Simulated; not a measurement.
CH₅AlS (`[CH3][AlH][SH]`). Total charge 0; spin multiplicity 1.

```xyz
8

C    -0.529    1.028   -0.731
Al    0.529   -0.316    0.192
S    -0.519   -1.804    1.407
H    -0.248    2.034   -0.405
H    -1.601    0.906   -0.560
H    -0.352    0.988   -1.810
H     2.109   -0.410    0.127
H     0.611   -2.427    1.780
```

(1) What are the harmonic wavenumbers in cm⁻¹ at PBE0-D4/def2-TZVP (finite differences of forces, unscaled)? (Best estimate.)

(2) Is this a minimum?

(3) Give the ideal-gas thermochemistry at 298.15 K and 1 bar (rigid rotor, harmonic oscillator; point group Cs, symmetry number 1).

## Answers

(1) The calculation gave: 55, 152, 279, 434, 468, 532, 642, 662, 698, 754, 1222, 1439, 1440, 1928, 2715, 3037, 3111, 3134.

(2) Yes, all 18 modes are real.

(3) Zero-point energy 135.8 kJ/mol; H(298) − E = 154.0 kJ/mol; entropy 319.2 J/(mol·K), of which translation 162.9, rotation 104.6, vibration 51.7; G(298) − E = 58.8 kJ/mol. Modes under 100 cm⁻¹ are hindered rotations or soft bends, so the harmonic entropy is rough.

Wall times of runs on this molecule (8 atoms): PBE0-D4/def2-TZVP relaxation, 45 s; PBE0-D4/def2-TZVP vibrational analysis, 2.4 min. They ran on 2 threads (processor not recorded). The program was a development build.
